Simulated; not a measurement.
The input, for the program:

```yaml
crystal:
  periodic: [false, false, false]
  atoms:
    - {symbol: Ge, position_ang: [-0.959505, 0.016507, 0.000000]}
    - {symbol: H, position_ang: [-1.470955, 1.463106, 0.000001]}
    - {symbol: H, position_ang: [-1.470955, -0.706793, 1.252791]}
    - {symbol: H, position_ang: [-1.470955, -0.706793, -1.252792]}
    - {symbol: H, position_ang: [0.738495, 0.016507, 0.000000]}
    - {symbol: Si, position_ang: [2.397495, 0.016507, 0.000000]}
    - {symbol: H, position_ang: [3.009675, -0.857778, 1.090012]}
    - {symbol: H, position_ang: [3.009675, -0.857777, -1.090013]}
basis:
  gaussian: {orbitals: STO-3G}
magnetization: {spin_polarized: true, initial_magnetization: 0}
correlation: {method: ccsdt_q, electrons: valence}
output: {forces: true}
```

```sh
$ dft run in.yaml --threads 1 --pin off --events-out ev --progress --plain --max-ram 2393MiB
```

Output:

```
477 factors; integrals over basis functions are off by at most 3.5e-8 eV
mean field evaluation 1: about -63693.0262 eV, gradient 6.6e0 eV
mean field evaluation 2: about -63693.0392 eV, gradient 6.6e0 eV
mean field evaluation 4: about -63693.5715 eV, gradient 3.9e-1 eV
mean field evaluation 8: about -63693.5735 eV, gradient 2.9e-6 eV
mean field evaluation 16: about -63693.6940 eV, gradient 2.4e-6 eV
mean field evaluation 32: about -63693.5735 eV, gradient 1.5e-5 eV
mean field evaluation 64: about -63691.3532 eV, gradient 3.4e-2 eV
mean field evaluation 96: about -63691.6405 eV, gradient 2.2e0 eV
mean field -63693.69398774 eV, -2340.7000809129 hartree, gradient 3.0e-6 eV, S^2 0.418392; 3 other end points of the search recorded, 0 dependent functions left out
determinant -63693.69398774 eV, -2340.7000809129 hartree, with singles and doubles -63697.07165316 eV, -2340.8242078279 hartree
determinant -63691.35199765 eV, -2340.6140143646 hartree, with singles and doubles -63695.18710634 eV, -2340.7549520097 hartree
determinant -63693.57351507 eV, -2340.6956536241 hartree, with singles and doubles -63697.12210290 eV, -2340.8260618216 hartree
14 core orbitals not correlated: weight in the atoms' cores, before any rotation towards them, 1.000 or more for the frozen orbitals, at most 0.000 for the correlated occupied ones
reference -63693.69398774 eV, -2340.7000809129 hartree; 12, 12 occupied and 7, 7 virtual orbitals, 477 factors
Error: the run needs more than the 2.33 GiB of memory given, because the steps of its equations don't fit beside its arrays
refused for memory
```

The run gave no result to rely on (out of memory).

Ran on 1 thread of AMD EPYC 7R43, shared host: 44 s wall, 0.86 GiB peak host memory.
